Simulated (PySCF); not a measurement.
ethyl vinyl sulfide, C4H8S, SMILES C=CSCC, point group C1.

Force field and properties: PBE0/pcSseg-1 (PySCF, grid level 2). Vibrational terms come from second-order perturbation theory with semi-diagonal cubic constants, by steps of ±0.6 along the normal coordinates of each isotopologue. The parent has the commonest isotopes.

Equilibrium geometry (Å):

```
atom        x        y        z
  C1   2.6000  -0.2042  -0.2315
  C2   1.4356   0.2498   0.2241
  S3   0.2963   1.1920  -0.7251
  C4  -1.2614   0.7535   0.1076
  C5  -1.7358  -0.6625  -0.1519
  H6   2.9021  -0.0811  -1.2698
  H7   3.2950  -0.7028   0.4399
  H8   1.1560   0.1059   1.2699
  H9  -1.1407   0.9477   1.1807
 H10  -1.9853   1.4876  -0.2635
 H11  -1.0081  -1.3982   0.2081
 H12  -1.8845  -0.8374  -1.2225
 H13  -2.6868  -0.8485   0.3629
```

**Question.** Give the equilibrium and ground-state rotational constants (MHz) of parent; ¹³C at 5.

**Answer.** 
```
 species      Ae      Be      Ce      A0      B0      C0  Δ0 (u Å²)  harmonic ZPE (cm⁻¹)
  parent  7435.5  2392.6  2013.3  7545.9  2347.8  1987.2    -27.912                24077
¹³C at 5  7314.7  2347.8  1974.3  7424.6  2303.6  1948.5    -28.089                24037
```

Δ0 = Ic − Ia − Ib from the ground-state constants.

**Question.** How is the parent's vibrational correction B0 − Be made up?

**Answer.** 
```csv
axis,harmonic,Coriolis,cubic,total (MHz)
a,24.1,-24,110,110
b,4.07,-2.54,-46.3,-44.8
c,1.58,-2.09,-25.6,-26.1
```

**Question.** And its quartic centrifugal distortion constants from the harmonic force field?

**Answer.** Asymmetric top, A reduction, Ir representation: ΔJ = 2.12 kHz, ΔJK = -21 kHz, ΔK = 90.2 kHz, δJ = 0.678 kHz, δK = 2.96 kHz.

A mode lies under 250 cm⁻¹, where this perturbation treatment is rough. Internal rotors are held in one well.

The PySCF run behind this (13 atoms in its input) took 48 min of wall time on one thread of Arm Neoverse V1, with a peak memory of 0.68 GiB. The host was shared with other jobs.
